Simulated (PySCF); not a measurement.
Structure problem from calculated spectra and properties.

Formula: C4H7Cl.

* NMR, other nuclei: isotropic shieldings of nuclei other than C and H, by class: 749 (1 Cl) ppm [GIAO PBE0/pcSseg-1]
* XPS: Cl2p3/2 205.6, C1s 290.8, C1s 290.8 (×2), C1s 292.0, Cl1s 2828.2 eV [ΔSCF SCAN, pcX-2 on the ionised atom, pcseg-1 elsewhere, spin-free X2C, 2p3/2 from a spin–orbit splitting computed afterwards within the 2p shell]
* Triplet: lowest triplet excitation (Tamm–Dancoff): 6.81 eV [TDA wB97X-D/def2-SVPD]
* 13C NMR: chemical shifts (computed TMS as zero) by class: 56.8 (1 C), 36.1 (2 C), 15.3 (1 C) ppm [GIAO PBE0/pcSseg-1]
* Rotational structure: rotational constants A, B, C: 9.811, 2.602, 2.272 GHz [GFN2-xTB]
* UV, strongest line: among the 8 lowest singlet transitions: S4 at 8.41 eV (147 nm, f = 0.066) [TDDFT wB97X-D/def2-SVPD]
* UV, first state: lowest singlet excitation: 7.40 eV (168 nm, f = 0.005) [TDDFT wB97X-D/def2-SVPD]

Gas-phase values; electronic properties from PySCF, density fitting. Levels stand in brackets. One conformer (not necessarily the lowest) at the GFN2-xTB geometry, without solvent, vibrations or thermal averaging. NMR classes are plain means over equivalent atoms (diastereotopic ones count apart unless rotation or inversion swaps them), as if these changed places fast.

Problem. Propose a structure and show how it fits.

Solution. Numbering: `[Cl:1][CH:2]1[CH2:3][CH2:4][CH2:5]1`. Its formula, C4H7Cl, gives 1 degree of unsaturation: 1 ring and 0 π bonds in the structure found. 4 carbons fall into 3 classes; from least to most shielded: sp3 C–Cl carbon [C2] (56.8 ppm), four-membered-ring carbon [C3/C5] (36.1 ppm, 2 C), four-membered-ring carbon [C4] (15.3 ppm). The other shieldings belong to: 749 ppm, alkyl chlorine [Cl1]. The core levels belong to: Cl2p3/2 205.6 eV, alkyl chlorine [Cl1]; C1s 290.8 eV, four-membered-ring carbon [C4]; C1s 290.8 eV, four-membered-ring carbon [C3/C5]; C1s 292.0 eV, sp3 C–Cl carbon [C2]; Cl1s 2828.2 eV, alkyl chlorine [Cl1]. The optimised geometry has point group Cs and is an asymmetric top. Structure: chlorocyclobutane (`ClC1CCC1`). Computed isomers that give other values at the same levels: `CC(C)=CCl` (13C chemical shifts (computed TMS as zero) by class: 143.2 (1 C), 123.8 (1 C), 25.4 (1 C), 20.3 (1 C) ppm); `ClCC1CC1` (13C chemical shifts (computed TMS as zero) by class: 57.2 (1 C), 17.7 (1 C), 8.0 (2 C) ppm); `C/C=C(/C)Cl` (13C chemical shifts (computed TMS as zero) by class: 143.0 (1 C), 128.3 (1 C), 29.3 (1 C), 17.9 (1 C) ppm). The assignments are read from this structure; whether some other isomer fits the data as well wasn't checked.

Run times: 6 timed runs behind this (inputs of 12 atoms) took 7.8 to 24 s of wall time each (median 11 s), on one thread of Arm Neoverse N1 (where recorded). For example: PBE0/pcSseg-1 NMR shielding (4 runs), 7.8 to 21 s each; TDDFT wB97X-D/def2-SVPD, 12 s. The times give a sense of scale, and aren't a controlled comparison. Some hosts were shared with other jobs, which can slow a run.
